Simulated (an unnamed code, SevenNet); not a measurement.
# CaB6-type CaB6: enthalpy of formation by level of theory

No measured value is used here.

```
level (code)              value (eV/atom)
------------------------  ---------------
SevenNet-l3i5 (SevenNet)           -0.420
LDA (unnamed code)                       -0.405
PBE (unnamed code)                       -0.409
PBEsol (unnamed code)                    -0.392
PBE-D3(BJ) (unnamed code)                -0.418
r²SCAN (unnamed code)                    -0.477
HSE06 (unnamed code)                     -0.431
```

SevenNet-l3i5, LDA, PBE, PBEsol, PBE-D3(BJ), r²SCAN, HSE06: an element's reference phase differs from the standard state of thermochemical tables. HSE06: hybrids on metals are sensitive to the k mesh and can open a false gap. Values are at the level's own relaxed cell; HSE06 at the r²SCAN cell. The unnamed code's density-functional and Hartree–Fock values are scalar-relativistic unless marked +SOC, with PAW data made under PBE.

Machine-learned potentials (SevenNet-l3i5) are trained on DFT data, which may include these solids.

The unnamed code is a quantum-chemistry and plane-wave program.
